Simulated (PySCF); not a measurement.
## Which basis set comes closest?

Molecule: SMILES C=CPC, C₃H₇P.

Numbering as in the mapped SMILES `[CH2:1]=[CH:2][PH:3][CH3:4]`; H(Xn) means a hydrogen on atom n. Ha(C1) is cis to P3; Hb(C1) is trans to P3.

Geometry PBE0-D3(BJ)/def2-SVP throughout; GIAO in PySCF 2.14, gas phase, one conformer, non-relativistic; equivalent atoms averaged; functional PBE0.

Reference values (measured; solution; Yu. Yu. Rusakov, I. L. Rusakova, Phys. Chem. Chem. Phys. 2023, supporting information (pecS-n basis sets for 31P)): δ(P3) = -80.5 ppm vs 85 % H3PO4. Computed shifts are taken against H3PO4, calculated as an isolated molecule at each level.

**Question.** How do the basis sets pcSseg-0, cc-pVDZ, aug-cc-pVDZ, IGLO-III, cc-pVTZ perform against the reference? Times are CPU seconds on 1 thread of an Intel Xeon Platinum 8375C, shared host.

**Answer.** 
```
  basis set  functions      P3  abs. error P  core-s
   pcSseg-0         54  -150.2          69.7     3.1
    cc-pVDZ         95   -66.6          13.9     5.8
aug-cc-pVDZ        159   -77.9           2.6      11
   IGLO-III        219   -76.0           4.5      17
    cc-pVTZ        222   -84.8           4.3      17
```

For ³¹P the closest is aug-cc-pVDZ (2.6 ppm) and the furthest pcSseg-0 (69.7 ppm). Where a smaller basis beats a larger one, errors probably cancel. One molecule is a small sample, and vibrational and solvent effects are absent from the calculation.

A small basis that lands close on one nucleus may do so by chance; judge by the trend and by all nuclei.
